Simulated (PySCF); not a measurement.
Species: oxalyl fluoride, C2F2O2.
Bonds: O1–C2 (double), C2–F3, C2–C4, C4–O5 (double), C4–F6.

Computed by this run: PBE0-D3(BJ)/def2-SVP geometry optimisation, gas phase in PySCF 2.14.0; density fitting, grid level 1; the optimiser is geomeTRIC in internal coordinates, started from a GFN2-xTB structure.

Step 0: E = -11580.8166 eV
```
atom  x, y, z in Å  |  force x, y, z in eV/Å
O1      0.7790    1.2901    0.8980   -0.351   0.038   0.004
C2      0.6501    0.3149    0.2550    0.975  -0.582  -0.306
F3      1.6962   -0.4250   -0.1408   -0.739   0.298   0.135
C4     -0.6492   -0.3149   -0.2608   -0.978   0.586   0.290
O5     -0.7783   -1.2902   -0.9037    0.355  -0.043   0.001
F6     -1.6953    0.4270    0.1312    0.738  -0.297  -0.124
```

Step 1: E = -11580.3741 eV
```
atom  x, y, z in Å  |  force x, y, z in eV/Å
O1      0.6996    1.3206    0.9097    1.313   0.855   0.654
C2      0.6706    0.3483    0.2765   -2.561  -2.998  -2.130
F3      1.5836   -0.4844   -0.1856    1.628   0.925   0.741
C4     -0.6674   -0.3457   -0.2825    2.447   2.965   2.101
O5     -0.6966   -1.3175   -0.9167   -1.276  -0.854  -0.652
F6     -1.5873    0.4807    0.1776   -1.551  -0.893  -0.715
```

Step 2: E = -11580.6555 eV
```
atom  x, y, z in Å  |  force x, y, z in eV/Å
O1      0.7518    1.3083    0.9060    0.316   0.556   0.376
C2      0.6591    0.3367    0.2680   -1.171  -2.046  -1.396
F3      1.6392   -0.4424   -0.1538    0.529   0.380   0.287
C4     -0.6837   -0.3451   -0.2836    2.098   2.253   1.614
O5     -0.7367   -1.3199   -0.9215   -0.862  -0.368  -0.300
F6     -1.6272    0.4644    0.1637   -0.910  -0.775  -0.581
```

Q: Estimate the geometry and energy of step 3. (The exact step hangs on the optimiser's Hessian estimate; all steps are aligned on step 2, rigid shifts and turns removed.)

A: E = -11580.8412 eV, largest force 0.583 eV/Å
```
atom  x, y, z in Å  |  force x, y, z in eV/Å
O1      0.7675    1.2950    0.8990    0.083  -0.099  -0.047
C2      0.6668    0.3139    0.2568   -0.350  -0.356  -0.300
F3      1.6782   -0.4352   -0.1484   -0.096   0.214   0.141
C4     -0.6562   -0.3070   -0.2573    0.040   0.393   0.281
O5     -0.7663   -1.2841   -0.8993    0.177  -0.277  -0.165
F6     -1.6875    0.4195    0.1281    0.146   0.125   0.091
```

The energy changes by -0.1857 eV. The first-order estimate −F·Δx gives -0.3752 eV and the mean of the old and new forces, exact on a quadratic surface, -0.1862 eV. The step makes an angle of 51° with the force vector and moves no atom by more than 0.083 Å.

What follows is the cost of the whole optimisation. Time: 17 s of wall time; peak memory 0.35 GiB. Hardware: Arm Neoverse V2, one thread (shared host).
